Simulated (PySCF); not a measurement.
**triplet C2H3F: levels of theory compared**

We compute a comparison of 6 runs (U-r2SCAN/def2-TZVP, U-revPBE/def2-TZVP, UB3LYP/def2-TZVP, UBLYP/def2-TZVP, UPBE0/def2-TZVP, USVWN5/def2-TZVP) of triplet C2H3F. Input form: a Python script.

The results are computed with PySCF 2.14.0.

1 further run of the same task is left out (set aside as unsound or not needed).

**1. The molecule**

C2H3F: 6 atoms, total charge 0, spin state triplet. As SMILES of the parent species, `C=CF`. Geometry: relaxed at PBE0-D4/def2-TZVP. That shape belongs to the parent species and isn't relaxed for this state.

Bond lengths: C1–C2 1.316 Å, C2–F3 1.336 Å, C1–H4 1.082 Å, C1–H5 1.081 Å, C2–H6 1.084 Å. Angles: C1–C2–F3 122.3°, C1–C2–H6 125.7°, F3–C2–H6 112.0°, C2–C1–H4 121.6°, C2–C1–H5 119.2°, H4–C1–H5 119.2°.

**2. The energy at U-r2SCAN/def2-TZVP (run 1)**

File input.py:

```python
from pyscf import gto, dft

system = gto.Mole()
system.atom = [
    ('C', (-0.536200, 0.076400, -0.442800)),
    ('C', (0.490000, -0.016300, 0.376600)),
    ('F', (0.966200, -1.192400, 0.795500)),
    ('H', (-1.043900, -0.803300, -0.816600)),
    ('H', (-0.880200, 1.054100, -0.749700)),
    ('H', (1.046100, 0.817400, 0.790700)),
]
system.verbose = 3
system.basis = 'def2-tzvp'
system.spin = 2
system.max_memory = 1860
system.build()

mf = dft.UKS(system, xc='r2scan')
mf.conv_tol = 1e-10
mf.grids.level = 5
mf.kernel()
if not mf.converged:
    mf = mf.newton().run(mf.mo_coeff, mf.mo_occ)

energy = mf.e_tot
print('Final energy', energy)
```

Run with:

```
$ OMP_NUM_THREADS=1 python input.py
```

The log of the run:

```text
WARN: HOMO -0.0680802315908871 >= LUMO -0.311954116792997

WARN: HOMO -0.0495751328997862 >= LUMO -0.144814684952756

WARN: HOMO -0.0750131034538732 >= LUMO -0.175639895679033

WARN: HOMO -0.0903609255326749 >= LUMO -0.185491987133421

WARN: HOMO -0.0851878772350219 >= LUMO -0.174832784057656

WARN: HOMO -0.0859767470145982 >= LUMO -0.174613734729313

WARN: HOMO -0.0857195132743236 >= LUMO -0.174188514786088

WARN: HOMO -0.0858253282752877 >= LUMO -0.174204848480336

WARN: HOMO -0.0858170151676738 >= LUMO -0.17419776503656

WARN: HOMO -0.0858210004291706 >= LUMO -0.174201426977834

WARN: HOMO -0.0858212548872608 >= LUMO -0.174201876189642

WARN: HOMO -0.0858214789129228 >= LUMO -0.174201787481287

converged SCF energy = -177.648625691428  <S^2> = 2.0117978  2S+1 = 3.0078549
Final energy -177.64862569142804
```

Wall time 74 s (1 thread of Arm Neoverse V2, shared host); peak memory 0.65 GiB.

**3. The energy at U-revPBE/def2-TZVP (run 2)**

File job.py:

```python
from pyscf import gto, dft

system = gto.Mole()
system.atom = [
    ('C', (-0.536200, 0.076400, -0.442800)),
    ('C', (0.490000, -0.016300, 0.376600)),
    ('F', (0.966200, -1.192400, 0.795500)),
    ('H', (-1.043900, -0.803300, -0.816600)),
    ('H', (-0.880200, 1.054100, -0.749700)),
    ('H', (1.046100, 0.817400, 0.790700)),
]
system.spin = 2
system.basis = 'def2-tzvp'
system.verbose = 3
system.max_memory = 1860
system.build()

myscf = dft.UKS(system, xc='revpbe')
myscf.conv_tol = 1e-10
myscf.grids.level = 5
myscf.kernel()
if not myscf.converged:
    myscf = myscf.newton().run(myscf.mo_coeff, myscf.mo_occ)

e_tot = myscf.e_tot
print('Final energy', e_tot)
```

Run with:

```
$ OMP_NUM_THREADS=1 python job.py
```

The log of the run:

```text
WARN: HOMO -0.0726264953471372 >= LUMO -0.30143791083254

WARN: HOMO -0.0289697250673875 >= LUMO -0.148007190978824

WARN: HOMO -0.0623205890732734 >= LUMO -0.191287915756238

WARN: HOMO -0.0754803026569313 >= LUMO -0.201442639554287

WARN: HOMO -0.0702158484127509 >= LUMO -0.192474936297895

WARN: HOMO -0.0709155040667149 >= LUMO -0.192240810966759

WARN: HOMO -0.0706863392764738 >= LUMO -0.191912364370666

WARN: HOMO -0.0707820745520458 >= LUMO -0.191920283014319

WARN: HOMO -0.0707786519902989 >= LUMO -0.191915334823754

WARN: HOMO -0.070780586529839 >= LUMO -0.191916758975857

WARN: HOMO -0.0707799516428018 >= LUMO -0.191916399426407

WARN: HOMO -0.0707802675346088 >= LUMO -0.191916778443055

converged SCF energy = -177.677344569037  <S^2> = 2.006874  2S+1 = 3.0045791
Final energy -177.6773445690369
```

Wall time 28 s (1 thread of Arm Neoverse V2, shared host); peak memory 0.59 GiB.

**4. A single-point energy at UB3LYP/def2-TZVP (run 3)**

File input.xyz:

```xyz
6

C     -0.536200     0.076400    -0.442800
C      0.490000    -0.016300     0.376600
F      0.966200    -1.192400     0.795500
H     -1.043900    -0.803300    -0.816600
H     -0.880200     1.054100    -0.749700
H      1.046100     0.817400     0.790700
```

File calc.py:

```python
from pyscf import gto, dft

mol = gto.M(
    atom='input.xyz',
    spin=2,
    verbose=4,
    basis='def2-tzvp',
    max_memory=1860,
    charge=0,
)

myscf = dft.UKS(mol)
myscf.xc = 'b3lyp'
myscf.conv_tol = 1e-10
myscf.grids.level = 5
myscf.kernel()
if not myscf.converged:
    myscf = myscf.newton().run(myscf.mo_coeff, myscf.mo_occ)

etot = myscf.e_tot
print('E(%s) = %.9f' % ('B3LYP', etot))
```

Run with:

```
$ OMP_NUM_THREADS=1 python calc.py
```

The log of the run:

```text
PySCF version 2.14.0

[... 55 lines left out ...]
[... the frontier-level lines of each cycle are left out ...]
[... 5 lines left out ...]
[... 5 lines left out ...]
[... 5 lines left out ...]
[... 5 lines left out ...]
[... 5 lines left out ...]
[... 5 lines left out ...]
[... 5 lines left out ...]

cycle= 8 E= -177.737586698203  delta_E= -2.12e-07  |g|= 9.89e-05  |ddm|= 0.000845


cycle= 9 E= -177.737586705377  delta_E= -7.17e-09  |g|= 2.73e-05  |ddm|= 0.000126


cycle= 10 E= -177.737586705837  delta_E= -4.6e-10  |g|= 4.24e-06  |ddm|= 3.13e-05


cycle= 11 E= -177.737586705849  delta_E= -1.26e-11  |g|= 8.95e-07  |ddm|= 1.02e-05


Extra cycle  E= -177.73758670585  delta_E= -6.82e-13  |g|= 7.69e-07  |ddm|= 1.4e-06
converged SCF energy = -177.73758670585  <S^2> = 2.0067565  2S+1 = 3.004501
E(B3LYP) = -177.737586706
```

It took 31 s on 1 thread of Arm Neoverse V2, shared host; peak memory 0.59 GiB.

Runs 4 to 5 aren't shown in full; the table further down has their settings and results.

**5. The energy at USVWN5/def2-TZVP (run 6)**

File input.py:

```python
from pyscf import gto, dft

system = gto.M(
    atom='''
C     -1.013271     0.144375    -0.836771
C      0.925966    -0.030803     0.711671
F      1.825853    -2.253309     1.503277
H     -1.972685    -1.518017    -1.543150
H     -1.663337     1.991960    -1.416728
H      1.976842     1.544662     1.494206
''',
    basis='def2-tzvp',
    spin=2,
    verbose=3,
    unit='bohr',
    charge=0,
    max_memory=1860,
)

mf = dft.UKS(system, xc='svwn')
mf.grids.level = 5
mf.conv_tol = 1e-10
mf.kernel()
if not mf.converged:
    mf = mf.newton().run(mf.mo_coeff, mf.mo_occ)

e_tot = mf.e_tot
print('E = %.10f Eh' % e_tot)
```

Run with:

```
$ OMP_NUM_THREADS=1 python input.py
```

The log of the run:

```text
WARN: HOMO -0.0816090324234366 >= LUMO -0.308895294401687

WARN: HOMO -0.0262485608831717 >= LUMO -0.167798412660254

WARN: HOMO -0.0672054021336272 >= LUMO -0.221567760417738

WARN: HOMO -0.0770286314146738 >= LUMO -0.229560191358807

WARN: HOMO -0.0715134490363347 >= LUMO -0.222302065636843

WARN: HOMO -0.0720513179674569 >= LUMO -0.222411989703357

WARN: HOMO -0.0718712939591697 >= LUMO -0.222178802882485

WARN: HOMO -0.0719448761342996 >= LUMO -0.222177700517307

WARN: HOMO -0.0719402430803733 >= LUMO -0.222172180117028

WARN: HOMO -0.0719409449625559 >= LUMO -0.22217245165017

WARN: HOMO -0.0719407137055441 >= LUMO -0.222172405807754

WARN: HOMO -0.0719408730590523 >= LUMO -0.222172625605772

converged SCF energy = -176.354030935777  <S^2> = 2.0036695  2S+1 = 3.0024453
E = -176.3540309358 Eh
```

Run time: 20 s. Hardware: 1 thread of Arm Neoverse V2, shared host; peak memory 0.39 GiB.

**6. All runs side by side**

| run | level | energy (Eh) | dipole moment (D) | HOMO energy (eV) | ⟨S²⟩ | wall time |
| --- | --- | --- | --- | --- | --- | --- |
| 1 | U-r2SCAN/def2-TZVP | -177.648626 | 1.26 | -2.34 | 2.012 | 74 s |
| 2 | U-revPBE/def2-TZVP | -177.677345 | 1.08 | -1.93 | 2.007 | 28 s |
| 3 | UB3LYP/def2-TZVP | -177.737587 | 1.28 | -3.01 | 2.007 | 31 s |
| 4 | UBLYP/def2-TZVP | -177.687883 | 1.10 | -1.80 | 2.005 | 28 s |
| 5 | UPBE0/def2-TZVP | -177.542383 | 1.31 | -3.30 | 2.009 | 30 s |
| 6 | USVWN5/def2-TZVP | -176.354031 | 1.10 | -1.96 | 2.004 | 20 s |

**7. Outcome**

| quantity | value |
| --- | --- |
| run 6: total energy | -176.35403 Eh |
| run 6: dipole moment | 1.10 D |
| run 6: HOMO energy (highest over α and β) | -1.96 eV |
| run 6: ⟨S²⟩ | 2.004 |

In words: The dipole moment (its size) runs from 1.08 D (U-revPBE/def2-TZVP) to 1.31 D (UPBE0/def2-TZVP). Totals of different functionals can't be ranked against each other. All runs together took 3.5 min, the longest 74 s.
